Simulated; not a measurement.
Consider the formal loss of a carbene: `COC(=N)Cl` → `[CH2]` (triplet) + `N=C(O)Cl`.

Calculated with an electronic-structure code (gas phase, PBE0-D4/def2-TZVP geometries, no zero-point term in ΔE). CCSD(T)/CBS is the MP2 limit (def2-TZVPP, def2-QZVPP) plus CCSD(T) − MP2 in def2-TZVPP, frozen cores. This one scheme is used for every species. Functionals use def2-TZVPP. B3LYP here is the variant with VWN-RPA as its local correlation; programs differ in this. HSE06 is defined as in plane-wave codes. Triplets are unrestricted, without spin–orbit coupling. One conformer a species, not always the lowest.

```
             level  ΔE (kcal/mol)  difference from CCSD(T)/CBS
       LDA (SPW92)          106.9                         17.4
            PBE-D4           90.8                          1.3
         revPBE-D4           87.9                         -1.6
           BLYP-D4           88.8                         -0.7
            B97M-V           89.7                          0.2
           PBE0-D4           88.5                         -1.0
          B3LYP-D4           88.6                         -0.9
        r2SCANh-D4           83.4                         -6.1
        r2SCAN0-D4           82.8                         -6.7
          HSE06-D4           88.6                         -0.9
          BHLYP-D4           85.8                         -3.7
      CAM-B3LYP-D4           89.8                          0.3
           ωB97X-V           92.8                          3.3
           ωB97M-V           90.2                          0.7
            B2PLYP           87.7                         -1.8
          PBE-QIDH           88.1                         -1.4
               PBE           89.4                         -0.1
            revPBE           83.2                         -6.3
              BLYP           85.7                         -3.8
              PBE0           87.3                         -2.2
             B3LYP           86.3                         -3.2
           r2SCANh           83.0                         -6.5
           r2SCAN0           82.3                         -7.2
             HSE06           87.4                         -2.1
             BHLYP           84.2                         -5.3
         CAM-B3LYP           88.6                         -0.9
           LC-ωPBE           86.6                         -2.9
       HF/def2-SVP           57.2                        -32.3
      MP2/def2-SVP           86.7                         -2.8
     CCSD/def2-SVP           83.7                         -5.8
  CCSD(T)/def2-SVP           85.8                         -3.7
     HF/def2-TZVPP           55.8                        -33.7
    MP2/def2-TZVPP           89.4                         -0.1
SCS-MP2/def2-TZVPP           90.5                          1.0
   CCSD/def2-TZVPP           84.6                         -4.9
CCSD(T)/def2-TZVPP           87.3                         -2.2
     HF/def2-QZVPP           55.9                        -33.6
    MP2/def2-QZVPP           90.8                          1.3
SCS-MP2/def2-QZVPP           92.1                          2.6
     MP2/CBS(def2)           91.7                          2.2
       CCSD(T)/CBS           89.5                            0
```

Problem. What do rigid-rotor, harmonic-oscillator terms from PBE0-D4/def2-TZVP frequencies (298.15 K, 1 bar) make of the CCSD(T)/CBS value? (An estimate is asked.)

Solution. The program gave: ΔZPE = -6.6 kcal/mol, ΔH = +84.4 kcal/mol, ΔS = 163 J/(mol·K), ΔG = +72.8 kcal/mol. Open shells count their whole term as degenerate.

Largest T1 diagnostic among the species: 0.013.

In def2-TZVPP, CCSD(T) changes the Hartree–Fock value by +31.6 kcal/mol (the triples alone add +2.8 kcal/mol) and MP2 changes it by +33.7 kcal/mol. Leaving LDA and LC-ωPBE aside and taking each functional with its dispersion term where it has one, the values spread over 10.1 kcal/mol, from r2SCAN0-D4 to ωB97X-V. LDA lies +17.5 kcal/mol from PBE without D4. The D4 term adds +2.3 kcal/mol with B3LYP and +1.2 kcal/mol with PBE0; it sums over pairs of atoms, weighted by their polarisabilities, and B3LYP, whose exchange is more repulsive, gets the larger term.

CCSD(T)/CBS has its own doubt, a few kJ/mol and more with outer-core shells, so smaller differences from it don't rank the levels.

Wall-clock times of runs on species here (3 to 9 atoms): BLYP-D4/def2-TZVPP single point (3 runs), 0.45 to 4 s each; revPBE-D4/def2-TZVPP single point (3 runs), 0.46 to 3.6 s each; CAM-B3LYP-D4/def2-TZVPP single point (3 runs), 0.51 to 8 s each; wB97X-V/def2-TZVPP single point (3 runs), 0.96 to 14 s each; wB97M-V/def2-TZVPP single point (3 runs), 1.6 to 21 s each; PBE0-D4/def2-TZVP vibrational analysis (3 runs), 1.9 s to 3.1 min each. They ran on 2 threads of AMD EPYC 7R13 or Arm Neoverse V1. The hosts were shared, so the times are rough. The program was a development build.
